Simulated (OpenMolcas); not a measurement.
**N2H4 (hydrazine), step by step**

We compute a single-point energy (HF/ANO-R0), then a single-point energy (CASSCF(2,2)/ANO-R1), then the energy along one coordinate (CASPT2(2,2)/ANO-R1), then the energy along one coordinate (SC-NEVPT2(2,2)/ANO-R1), then the energy along one coordinate (MC-PDFT[tPBE](2,2)/ANO-R1) of N2H4 (hydrazine). 

Program for the calculation: OpenMolcas 26.06.

## (1) The system as given

N2H4: 6 atoms, total charge 0, spin state singlet. As SMILES, `NN`. The shape is that of a PBE0-D4/def2-TZVP optimisation. This is one conformer, not always the lowest.

Bond lengths: N1–N2 1.415 Å, N1–H3 1.014 Å, N1–H4 1.011 Å, N2–H5 1.014 Å, N2–H6 1.011 Å. Angles: N1–N2–H5 112.7°, N1–N2–H6 108.2°, N2–N1–H3 112.7°, N2–N1–H4 108.2°, H5–N2–H6 108.3°, H3–N1–H4 108.3°.

## (2) A single-point energy at HF/ANO-R0 (sfX2C) (run 1)

Contents of mol.xyz:

```xyz
6

N     -0.135100    -0.701700     0.195900
N      0.447300     0.583800     0.089900
H     -1.076200    -0.737600    -0.180500
H      0.438700    -1.352200    -0.322700
H      0.103900     1.104700    -0.709700
H      0.221500     1.102900     0.927100
```

Contents of step1.inp:

```
* H4N2 Hartree-Fock

&GATEWAY
 Coord = mol.xyz
 Basis = ANO-R0
 Group = NoSym

&SEWARD

&SCF
 PrOrbitals = 0

&LOCALISATION
 Occupied
 Freeze
 Pipek-Mezey

&LOCALISATION
 FileOrb = $Project.LocOrb
 Virtual
 Pipek-Mezey
```

Started as:

```
$ export MOLCAS_MEM=1860
$ pymolcas step1.inp > step1.log
```

The log of the run:

```text
--- Start Module: gateway ---
[...]
--- Stop Module: gateway /rc=_RC_ALL_IS_WELL_ ---
[...]
      Basis functions           14
[...]
       Convergence after  10 Iterations
[...]
::    Total SCF energy                               -110.7403887430
[...]
      Total spin, S                                     0.0000000000
[...]
      Total electronic charge=   18.000000
      Total            charge=   -0.000000
[...]
      Dipole Moment (debye):
      Origin of the operator (angstrom)=    0.1266   -0.0478    0.1159
                   X= -1.3809E+00               Y=  5.2143E-01               Z= -1.2643E+00           Total=  1.9436E+00
      Quadrupole Moment (debye*angstrom):
[...]
--- Start Module: localisation ---
[...]
--- Stop Module: localisation /rc=_RC_ALL_IS_WELL_ ---
--- Start Module: localisation ---
[...]
--- Stop Module: localisation /rc=_RC_ALL_IS_WELL_ ---
[...]
```

Wall time 1.5 s (1 thread of Intel Xeon 6975P-C (Granite Rapids), shared host); peak memory 0.37 GiB.

## (3) A single-point energy at CASSCF(2,2)/ANO-R1 (sfX2C) (run 2)

mol.xyz is that of step 2.

Contents of step2.input:

```
* H4N2 CASSCF
>>> EXPORT MOLCAS_PRINT=2

&GATEWAY
  Coord=mol.xyz
  Basis=ANO-R0
  Group=NoSym

&SEWARD

&RASSCF
  FileOrb=$CurrDir/step1.LocOrb
  Alter=2
  1 3 9
  1 10 14
  Spin=1
  Nactel=2 0 0
  Inactive=8
  Ras2=2
  OrbListing=Nothing
>>> COPY $Project.RunFile RUNFIL1
>>> COPY $Project.RasOrb INPORB

&GATEWAY
  Coord=mol.xyz
  Basis=ANO-R1
  Group=NoSym

&SEWARD
>>> COPY $Project.RunFile RUNFIL2

&EXPBAS

&RASSCF
  FileOrb=$Project.ExpOrb
  Spin=1
  Nactel=2 0 0
  Inactive=8
  Ras2=2
  OrbListing=Nothing
  OrbAppear=Compact
```

Started as:

```
$ export MOLCAS_MEM=1860
$ pymolcas step2.input > step2.log
```

The log of the run:

```text
--- Start Module: gateway ---
[...]
--- Stop Module: gateway /rc=_RC_ALL_IS_WELL_ ---
[...]
      Basis functions           14
[...]
      Number of active orbitals                  2
[...]
      Spin quantum number                      0.0
[...]
      Active orbitals                            2
[...]
      Number of CSFs                             3
[...]
      Number of root(s) required                 1
[...]
      Convergence after 11 iterations
[...]
      printout of CI-coefficients larger than  0.05 for root  1
      energy=    -110.761962
      conf/sym  11     Coeff  Weight
             1  20   0.99365 0.98734
             3  02  -0.11252 0.01266
      Natural orbitals and occupation numbers for root  1
      sym 1:   1.974679   0.025321
      ************************************************************************************************************************
      *                                                    Final results                                                     *
[...]
::    RASSCF root number  1 Total energy:   -110.76196223
[...]
      Basis functions           48
[...]
--- Start Module: expbas ---
[...]
--- Stop Module: expbas /rc=_RC_ALL_IS_WELL_ ---
--- Start Module: rasscf ---
[...]
      Convergence after 13 iterations
[...]
      Natural orbitals and occupation numbers for root  1
      sym 1:   1.976605   0.023395
      ************************************************************************************************************************
      *                                                    Final results                                                     *
[...]
::    RASSCF root number  1 Total energy:   -111.29677106
[...]
      Total electronic charge=   18.000000
      Total            charge=   -0.000000
[...]
      Dipole Moment (debye):
      Origin of the operator (angstrom)=    0.1266   -0.0478    0.1159
                   X= -1.3887E+00               Y=  5.2436E-01               Z= -1.2714E+00           Total=  1.9545E+00
      Quadrupole Moment (debye*angstrom):
[...]
--- Stop Module: rasscf /rc=_RC_ALL_IS_WELL_ ---
[...]
```

It took 3.9 s on 1 thread of Intel Xeon 6975P-C (Granite Rapids), shared host; peak memory 0.39 GiB.

## (4) The energy along one coordinate at CASPT2(2,2)/ANO-R1 (sfX2C, ipea shift 0.25 Eh, pt2 variant SS) (run 3)

Contents of step3.inp:

```
>>> COPY $CurrDir/step2.RasOrb $Project.RasOrb
>>> ForEach K in (1, 2, 3, 4, 5, 6, 7, 8, 9)
&GATEWAY
COORD = $CurrDir/point$K.xyz
BASIS = ANO-R1
GROUP = NoSym
&SEWARD
&RASSCF
FILEORB = $Project.RasOrb
SPIN = 1
NACTEL = 2 0 0
INACTIVE = 8
RAS2 = 2
ORBLISTING = Nothing
ORBAPPEAR = Compact
&CASPT2
IMAGINARY = 0.2
FROZEN = 2
>>> EndDo
```

Started as:

```
$ export MOLCAS_MEM=1860
$ pymolcas step3.inp > step3.log
```

The log of the run:

```text
[...]
      Basis functions           48
[...]
      Number of active orbitals                  2
[...]
      Spin quantum number                      0.0
[...]
      Active orbitals                            2
[...]
      Number of CSFs                             3
[...]
      Number of root(s) required                 1
[...]
      Convergence after 14 iterations
[...]
      printout of CI-coefficients larger than  0.05 for root  1
      energy=    -111.271911
      conf/sym  11     Coeff  Weight
             1  20   0.99680 0.99361
             3  02  -0.07992 0.00639
      Natural orbitals and occupation numbers for root  1
      sym 1:   1.987227   0.012773
      ************************************************************************************************************************
      *                                                    Final results                                                     *
[...]
::    RASSCF root number  1 Total energy:   -111.27191051
[...]
      E2 (Variational):          -0.3337007434
[...]
::    CASPT2 Root  1     Total energy:   -111.60561125
[...]
      Convergence after 13 iterations
[...]
      Natural orbitals and occupation numbers for root  1
      sym 1:   1.976628   0.023372
      ************************************************************************************************************************
      *                                                    Final results                                                     *
[...]
      Convergence after 12 iterations
[...]
      Natural orbitals and occupation numbers for root  1
      sym 1:   1.450256   0.549744
      ************************************************************************************************************************
      *                                                    Final results                                                     *
[...]
      Convergence after 11 iterations
[...]
      Natural orbitals and occupation numbers for root  1
      sym 1:   1.200828   0.799172
      ************************************************************************************************************************
      *                                                    Final results                                                     *
[...]
      Convergence after 11 iterations
[...]
      Natural orbitals and occupation numbers for root  1
      sym 1:   1.075119   0.924881
      ************************************************************************************************************************
      *                                                    Final results                                                     *
[...]
::    RASSCF root number  1 Total energy:   -111.21073376
[...]
::    CASPT2 Root  1     Total energy:   -111.51477550
[...]
      Convergence after 14 iterations
[...]
      Natural orbitals and occupation numbers for root  1
      sym 1:   1.018357   0.981643
      ************************************************************************************************************************
      *                                                    Final results                                                     *
[...]
::    RASSCF root number  1 Total energy:   -111.21156248
[...]
      Dipole Moment (debye):
      Origin of the operator (angstrom)=   -0.4558   -1.3334    0.2219
                   X= -1.4705E+00               Y=  5.5526E-01               Z= -1.3463E+00           Total=  2.0696E+00
      Quadrupole Moment (debye*angstrom):
[...]
      E2 (Variational):          -0.3032519821
      Total energy:            -111.5148144623
[...]
      Reference weight:           0.91388
[...]
::    CASPT2 Root  1     Total energy:   -111.51481446
[...]
```

Run time: 23 s. Hardware: 1 thread of Intel Xeon 6975P-C (Granite Rapids), shared host; peak memory 0.39 GiB.

The scan, from its lowest point:

```csv
N2–N1 (Å),energy (kJ/mol)
1.274,58.3
1.415,0.0
1.557,22.2
1.769,107.4
2.052,216.2
2.406,281.3
2.831,295.7
3.397,296.8
4.246,296.7
```

## (5) An energy scan at SC-NEVPT2(2,2)/ANO-R1 (sfX2C, pt2 variant SC-NEVPT2) (run 4)

Contents of step4.input:

```
* H4N2 NEVPT2
>>> COPY $CurrDir/step2.RasOrb $Project.RasOrb
>>> ForEach K in (1, 2, 3, 4, 5, 6, 7, 8, 9)

&GATEWAY
 Coord=$CurrDir/point$K.xyz
 Basis=ANO-R1
 Group=NoSym

&SEWARD

&RASSCF
 FileOrb=$Project.RasOrb
 Spin=1
 Nactel=2 0 0
 Inactive=8
 Ras2=2
 OrbListing=Nothing
 OrbAppear=Compact

&CASPT2
 SC-NEVPT2
 Frozen=2
>>> EndDo
```

Started as:

```
$ export MOLCAS_MEM=1860
$ pymolcas step4.input > step4.log
```

The log of the run:

```text
--- Start Module: gateway ---
[...]
--- Stop Module: gateway /rc=_RC_ALL_IS_WELL_ ---
[...]
      Basis functions           48
[...]
      Number of active orbitals                  2
[...]
      Spin quantum number                      0.0
[...]
      Active orbitals                            2
[...]
      Number of CSFs                             3
[...]
      Number of root(s) required                 1
[...]
      Convergence after 14 iterations
[...]
      printout of CI-coefficients larger than  0.05 for root  1
      energy=    -111.271911
      conf/sym  11     Coeff  Weight
             1  20   0.99680 0.99361
             3  02  -0.07992 0.00639
      Natural orbitals and occupation numbers for root  1
      sym 1:   1.987227   0.012773
      ************************************************************************************************************************
      *                                                    Final results                                                     *
[...]
::    RASSCF root number  1 Total energy:   -111.27191051
[...]
      E2 (Variational):          -0.3296174667
[...]
::    SC-NEVPT2 Root  1     Total energy:   -111.60147488
[...]
      Convergence after 13 iterations
[...]
      Natural orbitals and occupation numbers for root  1
      sym 1:   1.976628   0.023372
      ************************************************************************************************************************
      *                                                    Final results                                                     *
[...]
      Convergence after 12 iterations
[...]
      Natural orbitals and occupation numbers for root  1
      sym 1:   1.450256   0.549744
      ************************************************************************************************************************
      *                                                    Final results                                                     *
[...]
      Convergence after 11 iterations
[...]
      Natural orbitals and occupation numbers for root  1
      sym 1:   1.200828   0.799172
      ************************************************************************************************************************
      *                                                    Final results                                                     *
[...]
      Convergence after 11 iterations
[...]
      Natural orbitals and occupation numbers for root  1
      sym 1:   1.075119   0.924881
      ************************************************************************************************************************
      *                                                    Final results                                                     *
[...]
::    RASSCF root number  1 Total energy:   -111.21073376
[...]
::    SC-NEVPT2 Root  1     Total energy:   -111.51074552
[...]
--- Start Module: rasscf ---
[...]
      Convergence after 14 iterations
[...]
      Natural orbitals and occupation numbers for root  1
      sym 1:   1.018357   0.981643
      ************************************************************************************************************************
      *                                                    Final results                                                     *
[...]
::    RASSCF root number  1 Total energy:   -111.21156248
[...]
      Total electronic charge=   18.000000
      Total            charge=   -0.000000
[...]
--- Stop Module: rasscf /rc=_RC_ALL_IS_WELL_ ---
[...]
      E2 (Variational):          -0.2993285168
      Total energy:            -111.5108909971
[...]
      Reference weight:           0.91495
[...]
::    SC-NEVPT2 Root  1     Total energy:   -111.51089100
[...]
```

Run time: 23 s. Hardware: 1 thread of Intel Xeon 6975P-C (Granite Rapids), shared host; peak memory 0.39 GiB.

The scan, from its lowest point:

```csv
N2–N1 (Å),energy (kJ/mol)
1.274,63.5
1.415,0.0
1.557,18.4
1.769,102.4
2.052,216.7
2.406,287.3
2.831,301.4
3.397,301.7
4.246,301.3
```

## (6) The energy along one coordinate at MC-PDFT[tPBE](2,2)/ANO-R1 (sfX2C) (run 5)

Contents of step5.input:

```
>>> COPY $CurrDir/step2.RasOrb $Project.RasOrb
>>> ForEach K in (1, 2, 3, 4, 5, 6, 7, 8, 9)

&GATEWAY
  Coord
  $CurrDir/point$K.xyz
  Basis
  ANO-R1
  Group
  NoSym

&SEWARD

&RASSCF
  FileOrb
  $Project.RasOrb
  Spin
  1
  Nactel
  2 0 0
  Inactive
  8
  Ras2
  2
  OrbListing
  Nothing
  OrbAppear
  Compact

&MCPDFT
  KSDFT
  T:PBE
>>> EndDo
```

Started as:

```
$ export MOLCAS_MEM=1860
$ pymolcas step5.input > step5.log
```

The log of the run:

```text
--- Start Module: gateway ---
[...]
--- Stop Module: gateway /rc=_RC_ALL_IS_WELL_ ---
[...]
      Basis functions           48
[...]
      Number of active orbitals                  2
[...]
      Spin quantum number                      0.0
[...]
      Active orbitals                            2
[...]
      Number of CSFs                             3
[...]
      Number of root(s) required                 1
[...]
      Convergence after 14 iterations
[...]
      printout of CI-coefficients larger than  0.05 for root  1
      energy=    -111.271911
      conf/sym  11     Coeff  Weight
             1  20   0.99680 0.99361
             3  02  -0.07992 0.00639
      Natural orbitals and occupation numbers for root  1
      sym 1:   1.987227   0.012773
      ************************************************************************************************************************
      *                                                    Final results                                                     *
[...]
::    RASSCF root number  1 Total energy:   -111.27191051
[...]
::    MCPDFT root number  1 Total energy:   -111.78690406
[...]
      Convergence after 13 iterations
[...]
      Natural orbitals and occupation numbers for root  1
      sym 1:   1.976628   0.023372
      ************************************************************************************************************************
      *                                                    Final results                                                     *
[...]
      Convergence after 12 iterations
[...]
      Natural orbitals and occupation numbers for root  1
      sym 1:   1.450256   0.549744
      ************************************************************************************************************************
      *                                                    Final results                                                     *
[...]
      Convergence after 11 iterations
[...]
      Natural orbitals and occupation numbers for root  1
      sym 1:   1.200828   0.799172
      ************************************************************************************************************************
      *                                                    Final results                                                     *
[...]
      Convergence after 11 iterations
[...]
      Natural orbitals and occupation numbers for root  1
      sym 1:   1.075119   0.924881
      ************************************************************************************************************************
      *                                                    Final results                                                     *
[...]
::    RASSCF root number  1 Total energy:   -111.21073376
[...]
::    MCPDFT root number  1 Total energy:   -111.67163013
[...]
      Convergence after 14 iterations
[...]
      Natural orbitals and occupation numbers for root  1
      sym 1:   1.018357   0.981643
      ************************************************************************************************************************
      *                                                    Final results                                                     *
[...]
::    RASSCF root number  1 Total energy:   -111.21156248
[...]
      Total electronic charge=   18.000000
      Total            charge=   -0.000000
[...]
      Dipole Moment (debye):
      Origin of the operator (angstrom)=   -0.4558   -1.3334    0.2219
                   X= -1.4705E+00               Y=  5.5526E-01               Z= -1.3463E+00           Total=  2.0696E+00
      Quadrupole Moment (debye*angstrom):
[...]
::    MCPDFT root number  1 Total energy:   -111.67168782
[...]
```

Wall time 26 s (1 thread of Intel Xeon 6975P-C (Granite Rapids), shared host); peak memory 0.39 GiB.

The scan, from its lowest point:

```csv
N2–N1 (Å),energy (kJ/mol)
1.274,51.9
1.415,0.0
1.557,26.4
1.769,119.3
2.052,246.0
2.406,331.8
2.831,352.8
3.397,354.5
4.246,354.4
```

## (7) What came out

```
                                                   quantity          value
                             run 1, HF/ANO-R0: total energy  -110.74039 Eh
                            run 1, HF/ANO-R0: dipole moment         1.94 D
                              run 1, HF/ANO-R0: HOMO energy      -11.01 eV
                              run 1, HF/ANO-R0: LUMO energy        5.44 eV
                            run 1, HF/ANO-R0: HOMO–LUMO gap       16.45 eV
                    run 2, CASSCF(2,2)/ANO-R1: total energy  -111.29677 Eh
  run 2, CASSCF(2,2)/ANO-R1: dipole moment (CASSCF density)         1.95 D
       run 3, CASPT2(2,2)/ANO-R1: lowest energy of the scan  -111.62782 Eh
    run 4, SC-NEVPT2(2,2)/ANO-R1: lowest energy of the scan  -111.62567 Eh
run 5, MC-PDFT[tPBE](2,2)/ANO-R1: lowest energy of the scan  -111.80667 Eh
```

What this shows: Mulliken charges (run 2, CASSCF(2,2)/ANO-R1) run from -0.34 on N1 to +0.19 on H4.
